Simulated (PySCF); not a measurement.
# Solver options tried on Si2 (triplet)

Do solver options change the result for Si2 (triplet), or only the number of cycles?

The runs use PySCF 2.14.0; method and basis as typed in the scripts.

2 further runs of the same task are left out: 2 that didn't finish.

## Step 1: Where the work starts

Si2 (triplet): 2 atoms, charge 0, spin multiplicity 3.

Bond lengths: Si1–Si2 2.308 Å.

## Step 2: The run that the others are compared with

Input file input.py:

```python
from pyscf import gto, scf, cc

mol = gto.M(
    atom='Si 0 0 0; Si 0 0 2.308',
    basis='pcseg-1',
    charge=0,
    spin=2,
    verbose=4,
)
mf = scf.UHF(mol)
mf.kernel()
mycc = cc.CCSD(mf, frozen=10)
mycc.kernel()
mycc.ccsd_t()
mf.dip_moment()
print('orbital energies (hartree):', [e[max(0, n-3):n+3].round(4) for e, n in zip(mf.mo_energy, mol.nelec)])
```

The run is started by

```bash
> OMP_NUM_THREADS=1 python input.py
```

The log of this run is left out.

It gives: E(SCF) = -577.672369 Eh, 9 cycles, E(CCSD) − E(SCF) = -0.16657 Eh, (T) = -0.01065 Eh, ⟨S²⟩ = 2.023, μ = 0.00 D (of the SCF density).

The bond length is a typed value, not an optimised one. The triplet is typed in the script; nothing here shows that it is the ground state.

## Step 3: Initial guess random

Variant 1 changes initial guess: minao → random.

input.py, as its differences from that of step 2:

```diff
@@ -10,2 +10,3 @@
 mf = scf.UHF(mol)
+mf.init_guess = 'random'
 mf.kernel()
```

The run is started by

```bash
> OMP_NUM_THREADS=1 python input.py
```

Standard output:

```text
PySCF version 2.14.0

[INPUT] verbose = 4
[INPUT] num. atoms = 2
[INPUT] num. electrons = 28
[INPUT] charge = 0
[INPUT] spin (= nelec alpha-beta = 2S) = 2
[INPUT] symmetry False subgroup None
[INPUT] Mole.unit = angstrom
[INPUT] Symbol           X                Y                Z      unit          X                Y                Z       unit  Magmom
[INPUT]  1 Si     0.000000000000   0.000000000000   0.000000000000 AA    0.000000000000   0.000000000000   0.000000000000 Bohr   0.0
[INPUT]  2 Si     0.000000000000   0.000000000000   2.308000000000 AA    0.000000000000   0.000000000000   4.361487895496 Bohr   0.0

nuclear repulsion = 44.9387926084576
number of shells = 6
number of NR pGTOs = 88
number of NR cGTOs = 36
basis = pcseg-1
ecp = {}

******** <class 'pyscf.scf.uhf.UHF'> ********
method = UHF
initial guess = random
damping factor = 0
level_shift factor = 0
DIIS = <class 'pyscf.scf.diis.CDIIS'>
diis_start_cycle = 1
diis_space = 8
diis_damp = 0
SCF conv_tol = 1e-09
SCF conv_tol_grad = None
SCF max_cycles = 50
direct_scf = True
direct_scf_tol = 1e-13
number electrons alpha = 15  beta = 13
Set gradient conv threshold to 3.16228e-05
init E= -577.457494948437
[... the frontier-level lines of each cycle are left out ...]

cycle= 1 E= -577.654822796324  delta_E= -0.197  |g|= 0.101  |ddm|= 1.25
cycle= 2 E= -577.670115592287  delta_E= -0.0153  |g|= 0.0346  |ddm|= 0.325
cycle= 3 E= -577.671959384668  delta_E= -0.00184  |g|= 0.014  |ddm|= 0.107
cycle= 4 E= -577.672351684178  delta_E= -0.000392  |g|= 0.00296  |ddm|= 0.0614
cycle= 5 E= -577.672368398915  delta_E= -1.67e-05  |g|= 0.000663  |ddm|= 0.0129
cycle= 6 E= -577.672369263143  delta_E= -8.64e-07  |g|= 0.000135  |ddm|= 0.003
cycle= 7 E= -577.672369310962  delta_E= -4.78e-08  |g|= 5.69e-05  |ddm|= 0.000641
cycle= 8 E= -577.672369322643  delta_E= -1.17e-08  |g|= 1.25e-05  |ddm|= 0.000367
cycle= 9 E= -577.672369323175  delta_E= -5.32e-10  |g|= 3.22e-06  |ddm|= 6.67e-05
Extra cycle  E= -577.672369323197  delta_E= -2.14e-11  |g|= 1.77e-06  |ddm|= 1.17e-05
converged SCF energy = -577.672369323197  <S^2> = 2.0225632  2S+1 = 3.0150046

******** <class 'pyscf.cc.uccsd.UCCSD'> ********
CC2 = 0
CCSD nocc = (np.int64(5), np.int64(3)), nmo = (26, 26)
frozen orbitals 10
max_cycle = 50
direct = 0
conv_tol = 1e-07
conv_tol_normt = 1e-06
diis_space = 6
diis_start_cycle = 0
diis_start_energy_diff = 1e+09
Init t2, MP2 energy = -0.14138299559601
Init E_corr(UCCSD) = -0.141382995600445
cycle = 1  E_corr(UCCSD) = -0.155206460845954  dE = -0.0138234652  norm(t1,t2) = 0.096216
cycle = 2  E_corr(UCCSD) = -0.162765452082554  dE = -0.00755899124  norm(t1,t2) = 0.0356893
cycle = 3  E_corr(UCCSD) = -0.165481831875373  dE = -0.00271637979  norm(t1,t2) = 0.0188058
cycle = 4  E_corr(UCCSD) = -0.166662611944417  dE = -0.00118078007  norm(t1,t2) = 0.00719791
cycle = 5  E_corr(UCCSD) = -0.166535095670117  dE = 0.000127516274  norm(t1,t2) = 0.00305777
cycle = 6  E_corr(UCCSD) = -0.166574438218919  dE = -3.93425488e-05  norm(t1,t2) = 0.000702627
cycle = 7  E_corr(UCCSD) = -0.166570342784301  dE = 4.09543462e-06  norm(t1,t2) = 0.000197131
cycle = 8  E_corr(UCCSD) = -0.16656908841249  dE = 1.25437181e-06  norm(t1,t2) = 6.99855e-05
cycle = 9  E_corr(UCCSD) = -0.166569268016144  dE = -1.79603655e-07  norm(t1,t2) = 2.58691e-05
cycle = 10  E_corr(UCCSD) = -0.166569312913588  dE = -4.48974433e-08  norm(t1,t2) = 9.50536e-06
cycle = 11  E_corr(UCCSD) = -0.166569254202674  dE = 5.87109132e-08  norm(t1,t2) = 3.14957e-06
cycle = 12  E_corr(UCCSD) = -0.16656915650705  dE = 9.76956243e-08  norm(t1,t2) = 1.21591e-06
cycle = 13  E_corr(UCCSD) = -0.166569164497902  dE = -7.99085176e-09  norm(t1,t2) = 5.71641e-07
UCCSD converged
E(UCCSD) = -577.8389384876947  E_corr = -0.1665691644979019
UCCSD(T) correction = -0.010653775989029
Dipole moment(X, Y, Z, Debye): -0.00000, -0.00000, -0.00000
orbital energies (hartree): [array([-0.3585, -0.3058, -0.2774, -0.0093,  0.0126,  0.1031]), array([-0.6201, -0.4208, -0.2612, -0.0262, -0.0188,  0.0293])]
```

Run time: 1.4 s. Hardware: 1 thread of Arm Neoverse V1, shared host.

Result: E(SCF) = -577.672369 Eh (no change), 9 cycles, E(CCSD) − E(SCF) = -0.16657 Eh, (T) = -0.01065 Eh, ⟨S²⟩ = 2.023, μ = 0.00 D (of the SCF density).

## Step 4: Damping 0.2

Variant 2 changes damping: none → 0.2.

input.py, as its differences from that of step 2:

```diff
@@ -10,2 +10,4 @@
 mf = scf.UHF(mol)
+mf.damp = 0.2
+mf.diis_start_cycle = 8
 mf.kernel()
```

The run is started by

```bash
> OMP_NUM_THREADS=1 python input.py
```

Standard output:

```text
[... 22 set-up lines left out, the same as in an earlier log ...]
initial guess = minao
damping factor = 0.2
[... 2 set-up lines left out, the same as in an earlier log ...]
diis_start_cycle = 8
[... 9 set-up lines left out, the same as in an earlier log ...]
init E= -577.457494948437
[... the frontier-level lines of each cycle are left out ...]

cycle= 1 E= -577.654822796324  delta_E= -0.197  |g|= 0.101  |ddm|= 1.25
cycle= 2 E= -577.66913086569  delta_E= -0.0143  |g|= 0.0394  |ddm|= 0.271
cycle= 3 E= -577.671407034466  delta_E= -0.00228  |g|= 0.0211  |ddm|= 0.0937
cycle= 4 E= -577.672064875166  delta_E= -0.000658  |g|= 0.0119  |ddm|= 0.0503
cycle= 5 E= -577.672269859886  delta_E= -0.000205  |g|= 0.00678  |ddm|= 0.0281
cycle= 6 E= -577.672336103032  delta_E= -6.62e-05  |g|= 0.00392  |ddm|= 0.016
cycle= 7 E= -577.672358029755  delta_E= -2.19e-05  |g|= 0.00228  |ddm|= 0.00923
cycle= 8 E= -577.672366662125  delta_E= -8.63e-06  |g|= 0.0011  |ddm|= 0.00673
cycle= 9 E= -577.672368672681  delta_E= -2.01e-06  |g|= 0.00054  |ddm|= 0.00327
cycle= 10 E= -577.67236931498  delta_E= -6.42e-07  |g|= 4.74e-05  |ddm|= 0.00314
cycle= 11 E= -577.672369322546  delta_E= -7.57e-09  |g|= 1.36e-05  |ddm|= 0.000269
cycle= 12 E= -577.672369323199  delta_E= -6.53e-10  |g|= 1.7e-06  |ddm|= 8.74e-05
Extra cycle  E= -577.672369323205  delta_E= -6.48e-12  |g|= 9.09e-07  |ddm|= 5.77e-06
converged SCF energy = -577.672369323205  <S^2> = 2.0225635  2S+1 = 3.0150048

******** <class 'pyscf.cc.uccsd.UCCSD'> ********
CC2 = 0
CCSD nocc = (np.int64(5), np.int64(3)), nmo = (26, 26)
frozen orbitals 10
max_cycle = 50
direct = 0
conv_tol = 1e-07
conv_tol_normt = 1e-06
diis_space = 6
diis_start_cycle = 0
diis_start_energy_diff = 1e+09
Init t2, MP2 energy = -0.141383037007574
Init E_corr(UCCSD) = -0.141383037008758
cycle = 1  E_corr(UCCSD) = -0.155206454103183  dE = -0.0138234171  norm(t1,t2) = 0.096216
cycle = 2  E_corr(UCCSD) = -0.162765451319318  dE = -0.00755899722  norm(t1,t2) = 0.0356893
cycle = 3  E_corr(UCCSD) = -0.165481822196367  dE = -0.00271637088  norm(t1,t2) = 0.0188058
cycle = 4  E_corr(UCCSD) = -0.16666260563623  dE = -0.00118078344  norm(t1,t2) = 0.00719789
cycle = 5  E_corr(UCCSD) = -0.166535089132397  dE = 0.000127516504  norm(t1,t2) = 0.00305776
cycle = 6  E_corr(UCCSD) = -0.166574431659877  dE = -3.93425275e-05  norm(t1,t2) = 0.000702627
cycle = 7  E_corr(UCCSD) = -0.166570336113544  dE = 4.09554633e-06  norm(t1,t2) = 0.000197131
cycle = 8  E_corr(UCCSD) = -0.166569081747678  dE = 1.25436587e-06  norm(t1,t2) = 6.99857e-05
cycle = 9  E_corr(UCCSD) = -0.166569261342983  dE = -1.79595306e-07  norm(t1,t2) = 2.58691e-05
cycle = 10  E_corr(UCCSD) = -0.166569306241413  dE = -4.48984299e-08  norm(t1,t2) = 9.50538e-06
cycle = 11  E_corr(UCCSD) = -0.166569247530417  dE = 5.87109962e-08  norm(t1,t2) = 3.14957e-06
cycle = 12  E_corr(UCCSD) = -0.166569149834915  dE = 9.7695502e-08  norm(t1,t2) = 1.21591e-06
cycle = 13  E_corr(UCCSD) = -0.166569157826139  dE = -7.99122396e-09  norm(t1,t2) = 5.71641e-07
UCCSD converged
E(UCCSD) = -577.8389384810314  E_corr = -0.1665691578261391
UCCSD(T) correction = -0.0106537830610909
Dipole moment(X, Y, Z, Debye): -0.00000, -0.00000,  0.00000
orbital energies (hartree): [array([-0.3585, -0.3058, -0.2774, -0.0093,  0.0126,  0.1031]), array([-0.6201, -0.4208, -0.2612, -0.0262, -0.0188,  0.0293])]
```

It took 1.4 s on 1 thread of Arm Neoverse V1, shared host.

Outcome: E(SCF) = -577.672369 Eh (no change), 12 cycles, E(CCSD) − E(SCF) = -0.16657 Eh, (T) = -0.01065 Eh, ⟨S²⟩ = 2.023, μ = 0.00 D (of the SCF density).

The script also starts DIIS later, which adds to the count of cycles.

## Step 5: Damping 0.5

Variant 3 changes damping: none → 0.5.

input.py, as its differences from that of step 2:

```diff
@@ -10,2 +10,4 @@
 mf = scf.UHF(mol)
+mf.damp = 0.5
+mf.diis_start_cycle = 8
 mf.kernel()
```

The run is started by

```bash
> OMP_NUM_THREADS=1 python input.py
```

Standard output:

```text
[... 23 set-up lines left out, the same as in an earlier log ...]
damping factor = 0.5
[... 12 set-up lines left out, the same as in an earlier log ...]
init E= -577.457494948437
[... the frontier-level lines of each cycle are left out ...]

cycle= 1 E= -577.654822796324  delta_E= -0.197  |g|= 0.101  |ddm|= 1.25
cycle= 2 E= -577.666099310496  delta_E= -0.0113  |g|= 0.0566  |ddm|= 0.181
cycle= 3 E= -577.669525284786  delta_E= -0.00343  |g|= 0.0371  |ddm|= 0.0905
cycle= 4 E= -577.670965751678  delta_E= -0.00144  |g|= 0.0258  |ddm|= 0.0561
cycle= 5 E= -577.671650767359  delta_E= -0.000685  |g|= 0.0184  |ddm|= 0.0381
cycle= 6 E= -577.671994130974  delta_E= -0.000343  |g|= 0.0132  |ddm|= 0.027
cycle= 7 E= -577.672170934334  delta_E= -0.000177  |g|= 0.00961  |ddm|= 0.0194
cycle= 8 E= -577.672326476963  delta_E= -0.000156  |g|= 0.00446  |ddm|= 0.0282
cycle= 9 E= -577.672359544593  delta_E= -3.31e-05  |g|= 0.00212  |ddm|= 0.0131
cycle= 10 E= -577.67236923479  delta_E= -9.69e-06  |g|= 0.000181  |ddm|= 0.0118
cycle= 11 E= -577.672369313284  delta_E= -7.85e-08  |g|= 5.08e-05  |ddm|= 0.000838
cycle= 12 E= -577.672369321216  delta_E= -7.93e-09  |g|= 2.33e-05  |ddm|= 0.000234
cycle= 13 E= -577.672369323136  delta_E= -1.92e-09  |g|= 4.68e-06  |ddm|= 0.000141
cycle= 14 E= -577.672369323202  delta_E= -6.64e-11  |g|= 1.37e-06  |ddm|= 2.19e-05
Extra cycle  E= -577.672369323206  delta_E= -3.41e-12  |g|= 7.18e-07  |ddm|= 5.1e-06
converged SCF energy = -577.672369323206  <S^2> = 2.0225635  2S+1 = 3.0150048

******** <class 'pyscf.cc.uccsd.UCCSD'> ********
CC2 = 0
CCSD nocc = (np.int64(5), np.int64(3)), nmo = (26, 26)
frozen orbitals 10
max_cycle = 50
direct = 0
conv_tol = 1e-07
conv_tol_normt = 1e-06
diis_space = 6
diis_start_cycle = 0
diis_start_energy_diff = 1e+09
Init t2, MP2 energy = -0.141383062768535
Init E_corr(UCCSD) = -0.141383062769269
cycle = 1  E_corr(UCCSD) = -0.155206455005967  dE = -0.0138233922  norm(t1,t2) = 0.096216
cycle = 2  E_corr(UCCSD) = -0.162765453524773  dE = -0.00755899852  norm(t1,t2) = 0.0356893
cycle = 3  E_corr(UCCSD) = -0.165481817350581  dE = -0.00271636383  norm(t1,t2) = 0.0188058
cycle = 4  E_corr(UCCSD) = -0.166662602920184  dE = -0.00118078557  norm(t1,t2) = 0.00719789
cycle = 5  E_corr(UCCSD) = -0.166535086288237  dE = 0.000127516632  norm(t1,t2) = 0.00305775
cycle = 6  E_corr(UCCSD) = -0.166574428806266  dE = -3.9342518e-05  norm(t1,t2) = 0.000702627
cycle = 7  E_corr(UCCSD) = -0.166570333233957  dE = 4.09557231e-06  norm(t1,t2) = 0.000197131
cycle = 8  E_corr(UCCSD) = -0.166569078870466  dE = 1.25436349e-06  norm(t1,t2) = 6.99857e-05
cycle = 9  E_corr(UCCSD) = -0.166569258462221  dE = -1.79591755e-07  norm(t1,t2) = 2.58691e-05
cycle = 10  E_corr(UCCSD) = -0.166569303361309  dE = -4.48990883e-08  norm(t1,t2) = 9.50538e-06
cycle = 11  E_corr(UCCSD) = -0.166569244650399  dE = 5.87109096e-08  norm(t1,t2) = 3.14957e-06
cycle = 12  E_corr(UCCSD) = -0.166569146954942  dE = 9.7695457e-08  norm(t1,t2) = 1.21591e-06
cycle = 13  E_corr(UCCSD) = -0.166569154946307  dE = -7.99136474e-09  norm(t1,t2) = 5.7164e-07
UCCSD converged
E(UCCSD) = -577.8389384781519  E_corr = -0.1665691549463072
UCCSD(T) correction = -0.0106537859829855
Dipole moment(X, Y, Z, Debye): -0.00000, -0.00000, -0.00000
orbital energies (hartree): [array([-0.3585, -0.3058, -0.2774, -0.0093,  0.0126,  0.1031]), array([-0.6201, -0.4208, -0.2612, -0.0262, -0.0188,  0.0293])]
```

Run time: 1.4 s. Hardware: 1 thread of Arm Neoverse V1, shared host.

This run: E(SCF) = -577.672369 Eh (no change), 14 cycles, E(CCSD) − E(SCF) = -0.16657 Eh, (T) = -0.01065 Eh, ⟨S²⟩ = 2.023, μ = 0.00 D (of the SCF density).

The script also starts DIIS later, which adds to the count of cycles.

## Step 6: All runs together

```csv
run,E(SCF) (hartree),from base (eV),cycles,"gap, α spin (eV)",after the SCF
base,-577.672369,0,9,7.30,"CCSD(T) correlation -4.822 eV, core frozen"
initial guess random,-577.672369,0.0000,9,7.30,"CCSD(T) correlation -4.822 eV, core frozen"
damping 0.2,-577.672369,0.0000,12,7.30,"CCSD(T) correlation -4.822 eV, core frozen"
damping 0.5,-577.672369,0.0000,14,7.30,"CCSD(T) correlation -4.822 eV, core frozen"
```

Wall time on 1 thread of Arm Neoverse V1, shared host, start-up included: base 1.5 s; initial guess random 1.4 s; damping 0.2 1.4 s; damping 0.5 1.4 s.

Distance from each run's final energy (log10 hartree) by cycle:

```csv
run,cycle 1,cycle 2,cycle 3,cycle 5,cycle 8,cycle 12
base,-1.8,-2.6,-3.4,-6.0,-9.3,done
initial guess random,-1.8,-2.6,-3.4,-6.0,-9.3,done
damping 0.2,-1.8,-2.5,-3.0,-4.0,-5.6,< -11
damping 0.5,-1.8,-2.2,-2.5,-3.1,-4.4,-8.7
```

What this shows: The SCF energy stays the same, to the digits that matter, with initial guess random or damping 0.2 or damping 0.5. PySCF falls back to minao for a guess that it doesn't know or can't read, so that run repeats the base. The base needs 9 cycles and the run with damping 0.5 needs 14.
